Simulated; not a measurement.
Input:

Input:
```yaml
crystal:
  periodic: [false, false, false]
  atoms:
    - {symbol: O, position_ang: [0.00702152, 0.00134342, 0.11666744]}
    - {symbol: H, position_ang: [-0.04995842, 0.75929218, -0.47415850]}
    - {symbol: H, position_ang: [-0.00621371, -0.77003954, -0.45918106]}
basis:
  gaussian:
    orbitals: cc-pVQZ
magnetization: {spin_polarized: false}
correlation: {method: ccsd_t, electrons: outside_noble_gas}
```

### Question
Which total energy does the run end on?

### Answer
-76.35971 Eh (CCSD(T)/cc-pVQZ). The basis has 115 functions.
